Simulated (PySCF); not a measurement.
Isomers of C8H11N, mass 121.089 u with the commonest isotopes. Method: PBE0-D3(BJ)/def2-SVP geometry optimisation, gas phase (PySCF). One conformer each, none proved a minimum here; rigid rotors.

Question: Order these by rotational constant A, smallest first.
A. `[CH3:1][CH2:2][CH2:3][c:4]1[cH:5][cH:6][cH:7][cH:8][n:9]1` with C1–C2–C3–C4 -62°, C2–C3–C4–C5 -83° (2-propylpyridine)
B. `[CH3:1][NH:2][CH2:3][c:4]1[cH:5][cH:6][cH:7][cH:8][cH:9]1` with C1–N2–C3–C4 -177°, N2–C3–C4–C5 33°
C. `[CH3:1][CH2:2][CH2:3][c:4]1[cH:5][cH:6][cH:7][n:8][cH:9]1` with C1–C2–C3–C4 180°, C2–C3–C4–C5 87° (3-propylpyridine)
D. `[CH3:1]/[CH:2]=[CH:3]/[C:4]([C:5]#[N:6])=[CH:7]\[CH2:8][CH3:9]` with C2–C3–C4–C5 0°, C4–C7–C8–C9 -120°
E. `[CH3:1][CH:2]([CH3:3])[c:4]1[cH:5][cH:6][n:7][cH:8][cH:9]1` with C1–C2–C4–C5 -62°
F. `[CH3:1][CH2:2][NH:3][c:4]1[cH:5][cH:6][cH:7][cH:8][cH:9]1` with C1–C2–N3–C4 -178°, C2–N3–C4–C5 -12°

Answer: D (1929 MHz), A (3342 MHz), E (3470 MHz), C (4473 MHz), B (4679 MHz), F (4828 MHz).

Question: Order these by rotational constant B, smallest first.
A. `c1ccc(N(C)C)cc1`
B. `[CH3:1][CH:2]([CH3:3])[c:4]1[cH:5][cH:6][n:7][cH:8][cH:9]1` with C1–C2–C4–C5 -62°
C. `[CH3:1]/[CH:2]=[CH:3]/[C:4]([C:5]#[N:6])=[CH:7]\[CH2:8][CH3:9]` with C2–C3–C4–C5 0°, C4–C7–C8–C9 -120°
D. `[CH3:1][CH2:2][CH2:3][c:4]1[cH:5][cH:6][cH:7][n:8][cH:9]1` with C1–C2–C3–C4 180°, C2–C3–C4–C5 87° (3-propylpyridine)
E. `[CH3:1][CH2:2][NH:3][c:4]1[cH:5][cH:6][cH:7][cH:8][cH:9]1` with C1–C2–N3–C4 -178°, C2–N3–C4–C5 -12°
F. `[CH3:1][CH2:2][CH2:3][c:4]1[cH:5][cH:6][cH:7][cH:8][n:9]1` with C1–C2–C3–C4 -62°, C2–C3–C4–C5 -83°

Answer: D (865.2 MHz), E (888.9 MHz), C (962.7 MHz), B (1081 MHz), F (1108 MHz), A (1231 MHz).

Question: Order these by out-of-plane moment Σ m c² = (Ia + Ib − Ic)/2, largest first.
A. `[CH3:1][CH:2]([CH3:3])[c:4]1[cH:5][cH:6][n:7][cH:8][cH:9]1` with C1–C2–C4–C5 -62°
B. `[CH3:1][CH2:2][NH:3][c:4]1[cH:5][cH:6][cH:7][cH:8][cH:9]1` with C1–C2–N3–C4 -178°, C2–N3–C4–C5 -12°
C. `[CH3:1][CH2:2][CH2:3][c:4]1[cH:5][cH:6][cH:7][n:8][cH:9]1` with C1–C2–C3–C4 180°, C2–C3–C4–C5 87°
D. `[CH3:1]/[CH:2]=[CH:3]/[C:4]([C:5]#[N:6])=[CH:7]\[CH2:8][CH3:9]` with C2–C3–C4–C5 0°, C4–C7–C8–C9 -120°
E. `[CH3:1][CH2:2][CH2:3][c:4]1[cH:5][cH:6][cH:7][cH:8][n:9]1` with C1–C2–C3–C4 -62°, C2–C3–C4–C5 -83°
F. `[CH3:1][NH:2][CH2:3][c:4]1[cH:5][cH:6][cH:7][cH:8][cH:9]1` with C1–N2–C3–C4 -177°, N2–C3–C4–C5 33°

Answer: A (54.62 u·Å²), E (45.30 u·Å²), C (23.01 u·Å²), D (16.88 u·Å²), F (8.33 u·Å²), B (3.51 u·Å²).

```json
{"SMILES": "CC(C)c1ccncc1", "point group": "Cs", "Ia (u·Å²)": "145.64", "Ib (u·Å²)": "467.40", "Ic (u·Å²)": "503.80", "κ": "-0.94", "μa (D)": "2.72", "μb (D)": "0.35", "μc (D)": "0.00"}
{"SMILES": "C/C=C/C(C#N)=C\\CC", "point group": "C1", "Ia (u·Å²)": "262.00", "Ib (u·Å²)": "524.95", "Ic (u·Å²)": "753.20", "κ": "-0.54", "μa (D)": "1.71", "μb (D)": "3.96", "μc (D)": "0.39"}
{"SMILES": "CCNc1ccccc1", "point group": "near Cs", "Ia (u·Å²)": "104.68", "Ib (u·Å²)": "568.56", "Ic (u·Å²)": "666.22", "κ": "-0.94", "μa (D)": "2.03", "μb (D)": "0.40", "μc (D)": "0.41"}
{"SMILES": "CN(C)c1ccccc1", "point group": "Cs", "Ia (u·Å²)": "144.33", "Ib (u·Å²)": "410.55", "Ic (u·Å²)": "547.95", "κ": "-0.76", "μa (D)": "2.08", "μb (D)": "0.00", "μc (D)": "0.14"}
{"SMILES": "CCCc1cccnc1", "point group": "C1", "Ia (u·Å²)": "112.98", "Ib (u·Å²)": "584.11", "Ic (u·Å²)": "651.08", "κ": "-0.95", "μa (D)": "1.57", "μb (D)": "1.85", "μc (D)": "0.19"}
{"SMILES": "CCCc1ccccn1", "point group": "C1", "Ia (u·Å²)": "151.21", "Ib (u·Å²)": "456.17", "Ic (u·Å²)": "516.78", "κ": "-0.89", "μa (D)": "0.77", "μb (D)": "1.42", "μc (D)": "0.78"}
{"SMILES": "CNCc1ccccc1", "point group": "C1", "Ia (u·Å²)": "108.01", "Ib (u·Å²)": "571.01", "Ic (u·Å²)": "662.35", "κ": "-0.94", "μa (D)": "0.68", "μb (D)": "0.56", "μc (D)": "0.54"}
```

Cost: 7 timed runs behind this (PBE0-D3(BJ)/def2-SVP geometry optimisation; inputs of 20 atoms) needed 54 s to 2.9 min of wall time each (median 99 s), on one thread (processor not recorded).
